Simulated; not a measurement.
## Nudged elastic band run: BFH₃N

The input (input.yaml):

```yaml
crystal:
  periodic: [false, false, false]
  atoms:
    - { symbol: B, position_ang: [0.145664, 0.021174, 0.0392] }
    - { symbol: F, position_ang: [0.224941, -0.452832, 1.284811] }
    - { symbol: H, position_ang: [1.140421, 0.461393, -0.483086] }
    - { symbol: "N", position_ang: [-1.076118, -0.003039, -0.623316] }
    - { symbol: H, position_ang: [-1.919917, -0.369157, -0.197999] }
    - { symbol: H, position_ang: [-1.19309, 0.342462, -1.565911] }
basis:
  gaussian: { orbitals: def2-SVP }
hamiltonian:
  xc: cam_b3lyp
  dispersion: d4
neb:
  order_check: false
  images: 7
  f_tol: 0.05
  max_iterations: 60
  initial_path: linear
  final_atoms:
    - { symbol: B, position_ang: [-0.38737952, 0.01406479, -0.25228907] }
    - { symbol: F, position_ang: [1.99230278, -0.09113202, 1.41293073] }
    - { symbol: H, position_ang: [1.23199098, -0.04401128, 0.8488227] }
    - { symbol: "N", position_ang: [-1.5315106, 0.03518478, -0.98794231] }
    - { symbol: H, position_ang: [-2.41834707, -0.31428937, -0.6299312] }
    - { symbol: H, position_ang: [-1.56515557, 0.40018411, -1.93789183] }
```

Launched with:

```bash
$ dft run input.yaml --threads 1 --pin off --max-ram 2048MiB --backend cpu --events-out ev --progress --plain --runs-dir out
```

Output, in part (warnings, iteration lines, the closing report on the highest movable image, with atoms numbered from 0):

```
NEB end point (image 0): max|allowed force component| = 8.807e-3 eV/Å (the criterion of neb.relax_end_points is 1.000e-2)
NEB end point (image 8): max|allowed force component| = 4.162e-3 eV/Å (the criterion of neb.relax_end_points is 1.000e-2)
NEB iter   1: max|band force component| = 3.706e0 eV/Å  barrier→ = 5.8066 eV  barrier← = 1.1608 eV  Δτ_max = 0.1969 Å  (212 SCF iters)
NEB iter   2: max|band force component| = 1.511e0 eV/Å  barrier→ = 5.3506 eV  barrier← = 0.7047 eV  Δτ_max = 0.1904 Å  (197 SCF iters)
NEB iter   3: max|band force component| = 1.802e0 eV/Å  barrier→ = 5.2614 eV  barrier← = 0.6156 eV  Δτ_max = 0.0981 Å  (192 SCF iters)
NEB iter   4: max|band force component| = 1.837e0 eV/Å  barrier→ = 5.2669 eV  barrier← = 0.6211 eV  Δτ_max = 0.0506 Å  (197 SCF iters)
NEB iter   5: max|band force component| = 1.103e0 eV/Å  barrier→ = 5.1060 eV  barrier← = 0.4601 eV  Δτ_max = 0.0497 Å  (192 SCF iters)
NEB iter   6: max|band force component| = 8.488e-1 eV/Å  barrier→ = 4.9732 eV  barrier← = 0.3273 eV  Δτ_max = 0.1024 Å  (190 SCF iters)
NEB iter   7: max|band force component| = 1.409e0 eV/Å  barrier→ = 4.8357 eV  barrier← = 0.1898 eV  Δτ_max = 0.0498 Å  (192 SCF iters)
NEB iter   8: max|band force component| = 9.412e-1 eV/Å  barrier→ = 4.8170 eV  barrier← = 0.1711 eV  CI = image 3  Δτ_max = 0.1007 Å  (172 SCF iters)
NEB iter   9: max|band force component| = 9.218e-1 eV/Å  barrier→ = 4.8301 eV  barrier← = 0.1843 eV  CI = image 3  Δτ_max = 0.0996 Å  (190 SCF iters)
NEB iter  10: max|band force component| = 5.232e-1 eV/Å  barrier→ = 4.8427 eV  barrier← = 0.1969 eV  CI = image 3  Δτ_max = 0.0524 Å  (184 SCF iters)
NEB iter  11: max|band force component| = 1.642e-1 eV/Å  barrier→ = 4.8368 eV  barrier← = 0.1909 eV  CI = image 3  Δτ_max = 0.0488 Å  (180 SCF iters)
NEB iter  12: max|band force component| = 1.317e-1 eV/Å  barrier→ = 4.8345 eV  barrier← = 0.1887 eV  CI = image 3  Δτ_max = 0.0326 Å  (177 SCF iters)
NEB iter  13: max|band force component| = 1.460e-1 eV/Å  barrier→ = 4.8330 eV  barrier← = 0.1871 eV  CI = image 3  Δτ_max = 0.0130 Å  (172 SCF iters)
NEB iter  14: max|band force component| = 7.904e-2 eV/Å  barrier→ = 4.8327 eV  barrier← = 0.1869 eV  CI = image 3  Δτ_max = 0.0047 Å  (166 SCF iters)
NEB iter  15: max|band force component| = 5.939e-2 eV/Å  barrier→ = 4.8326 eV  barrier← = 0.1867 eV  CI = image 3  Δτ_max = 0.0051 Å  (149 SCF iters)
NEB iter  16: max|band force component| = 2.364e-2 eV/Å  barrier→ = 4.8325 eV  barrier← = 0.1866 eV  CI = image 3  Δτ_max = 0.0000 Å  (310 SCF iters)
Total energy: -4924.48427618 eV, -180.9714592144 hartree
Atom 0 at     0.153018     0.289422    -0.636139 Å, force     0.005549     0.000256    -0.002579 eV/Å
Atom 1 at     0.581118    -0.318658     1.162683 Å, force    -0.002851    -0.003040     0.006065 eV/Å
Atom 2 at     1.172154     0.129020     0.374086 Å, force    -0.001703     0.004481    -0.009354 eV/Å
Atom 3 at    -1.177884     0.035119    -0.781089 Å, force     0.016002    -0.005847     0.025918 eV/Å
Atom 4 at    -1.723143    -0.385748    -0.033030 Å, force    -0.007500     0.001499    -0.009699 eV/Å
Atom 5 at    -1.683361     0.250846    -1.632813 Å, force    -0.009498     0.002650    -0.010351 eV/Å
Dipole moment:    -0.671970    -0.044894    -0.285488 e Å
```

It converged. Neighbouring images differ by up to 2.5 eV, so the band resolves the path poorly. Another band between the same ends (7 images) ends at a top of the same energy, where a vibrational analysis finds 1 clearly imaginary mode. The orbitals stay closed-shell, which can raise the energy where a bond breaks towards radicals; this wasn't checked here.

Final band (atoms are numbered from 1 in the order of the input):

```
image  path coordinate (Å)  energy (kcal/mol)  B1–F2 (Å)  B1–H3 (Å)  F2–H3 (Å)
    0                 0.00                0.0       1.34       1.21       2.19
    1                 0.52               10.5       1.35       1.19       1.97
    2                 1.04               68.8       1.54       1.20       1.50
    3                 1.56              111.4       1.95       1.44       1.08
    4                 2.04              108.2       2.42       1.82       0.96
    5                 2.52              107.8       2.61       1.88       0.95
    6                 3.00              107.6       2.74       1.91       0.95
    7                 3.47              107.4       2.85       1.94       0.95
    8                 3.95              107.1       2.91       1.96       0.95
```

Time of the run: 75 s on 1 thread of Intel(R) Xeon(R) 6975P-C (Granite Rapids), with other jobs on the host, peak memory 0.13 GiB.
